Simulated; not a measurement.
Rock-salt EuN, treated with r²SCAN0 (PAW).

Settings: plane-wave cutoff 520 eV, 10×10×10 k mesh, Fermi–Dirac smearing 0.01 eV, spin-polarised with parallel moments, scalar-relativistic PAW data made under PBE.

Cell (measured lattice):

```yaml
crystal:
  lattice:
    - [0.00000, 2.50850, 2.50850]
    - [2.50850, 0.00000, 2.50850]
    - [2.50850, 2.50850, 0.00000]
  atoms:
    - { symbol: Eu, position: [0.00000, 0.00000, 0.00000], spin: 7.0 }
    - { symbol: N, position: [0.50000, 0.50000, 0.50000] }
```

### Question
What does this level give for the magnetic moment (largest site, within a sphere)?

### Answer

- magnetic moment (largest site, within a sphere): 6.41 μB

The run finds no gap.

Note: the magnetic order was assumed, not searched for or taken from measurement; the state of the 4f shell is in doubt; cell and atoms aren't relaxed at this level (pressure 5.4 GPa).

Spins in the cell block are starting values.

Moments are spin moments.

Spin–orbit coupling is not included.

Static lattice: no zero-point or thermal effects.

It cost very roughly 6 core-minutes of CPU time.

The program is an electronic-structure code.
